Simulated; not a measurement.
Input (HSE06/def2-TZVPD):

Input:
```yaml
crystal:
  periodic: [false, false, false]
  atoms:
    - {symbol: C, position_ang: [-0.96142764, -0.07408188, 0.00453613]}
    - {symbol: O, position_ang: [-0.85735742, -1.25548595, -0.00924374]}
    - {symbol: O, position_ang: [-0.05212715, 0.87060609, 0.01001768]}
    - {symbol: C, position_ang: [1.34142425, 0.42227939, -0.00276589]}
    - {symbol: H, position_ang: [1.93434146, 1.33069918, 0.00407556]}
    - {symbol: H, position_ang: [1.53575754, -0.18039527, 0.88215728]}
    - {symbol: H, position_ang: [1.52579788, -0.16045005, -0.90304583]}
basis:
  gaussian:
    orbitals: def2-TZVPD
hamiltonian:
  xc: {name: HSE06}
magnetization: {spin_polarized: true, initial_magnetization: 1}
output: {forces: true}
```

Output:

```
Functional definition: HSE06
integrals: 0.09 GiB planned
869 factors; their error is unknown
integrals: 0.12 GiB planned
104 factors; integrals over basis functions are off by at most 3.4e-6 eV
mean field: 1.02 GiB planned
mean field evaluation 1: about -6205.4539 eV, gradient 3.7e1 eV
mean field evaluation 2: about -6197.9843 eV, gradient 5.9e1 eV
mean field evaluation 4: about -6210.3969 eV, gradient 4.1e0 eV
mean field evaluation 8: about -6210.4575 eV, gradient 1.2e-1 eV
mean field evaluation 16: about -6210.4640 eV, gradient 3.2e-4 eV
mean field -6210.46404322 eV, -228.2303439847 hartree, gradient 3.8e-5 eV, S^2 0.754097; 0 other end points of the search recorded, 0 dependent functions left out
the calculation of the forces begins
reference -6210.46409284 eV, -228.2303458080 hartree; 16, 15 occupied and 165, 166 virtual orbitals, 869 factors
Total energy: -6210.46409284 eV, -228.2303458080 hartree
Atom 0 at    -0.961428    -0.074082     0.004536 Å, force     0.346631    -0.137834    -0.003474 eV/Å
Atom 1 at    -0.857357    -1.255486    -0.009244 Å, force    -0.053968     0.315768     0.003829 eV/Å
Atom 2 at    -0.052127     0.870606     0.010018 Å, force     0.101370    -0.242083    -0.003270 eV/Å
Atom 3 at     1.341424     0.422279    -0.002766 Å, force    -0.419275     0.068055     0.003099 eV/Å
Atom 4 at     1.934341     1.330699     0.004076 Å, force     0.018999     0.044044     0.000386 eV/Å
Atom 5 at     1.535758    -0.180395     0.882157 Å, force     0.003333    -0.024401     0.037827 eV/Å
Atom 6 at     1.525798    -0.160450    -0.903046 Å, force     0.002908    -0.023549    -0.038398 eV/Å
Dipole moment:     0.520396     0.227789    -0.000358 e Å
```

It need not be the lowest isomer of its formula.
